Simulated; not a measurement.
in.yaml

```yaml
crystal:
  periodic: [false, false, false]
  atoms:
    - {symbol: Ge, position_ang: [-0.017962, 0.004133, 0.697573]}
    - {symbol: P, position_ang: [0.103792, -0.012010, -1.632778]}
    - {symbol: H, position_ang: [0.756714, -1.203954, 1.161131]}
    - {symbol: H, position_ang: [0.653936, 1.235742, 1.190933]}
    - {symbol: H, position_ang: [-1.559555, 0.000665, 1.152562]}
    - {symbol: H, position_ang: [-0.895954, -1.043683, -1.804876]}
    - {symbol: H, position_ang: [-0.850200, 1.082447, -1.797366]}
basis:
  gaussian: {orbitals: cc-pVDZ}
magnetization: {spin_polarized: false}
correlation: {method: mp2, electrons: outside_noble_gas}
accuracy: high
scf: {lower_state_search: light}
```

```sh
$ dft run in.yaml --threads 1 --pin off --events-out ev --progress --plain --max-ram 2393MiB
```

The program prints:

```
1610 factors; integrals over basis functions are off by at most 4.4e-9 eV
mean field evaluation 1: about -65822.7091 eV, gradient 1.2e1 eV
mean field evaluation 2: about -65822.7361 eV, gradient 1.2e1 eV
mean field evaluation 4: about -65823.5562 eV, gradient 1.1e0 eV
mean field evaluation 8: about -65823.5634 eV, gradient 1.0e-3 eV
mean field -65823.56338034 eV, -2418.9713374136 hartree, gradient 7.7e-8 eV, S^2 0.000000; 0 other end points of the search recorded, 0 dependent functions left out
19 core orbitals not correlated: weight in the atoms' cores, before any rotation towards them, 0.999 or more for the frozen orbitals, at most 0.000 for the correlated occupied ones
reference -65823.56338034 eV, -2418.9713374136 hartree; 7, 7 occupied and 44, 44 virtual orbitals, 1610 factors
second order -6.23398329 eV of doubles, -0.00000000 eV of singles
Total energy: -65829.79736363 eV, -2419.2004320741 hartree
```

Ran on 1 thread of Intel Xeon, shared host: 8.1 s wall, 0.19 GiB peak host memory.
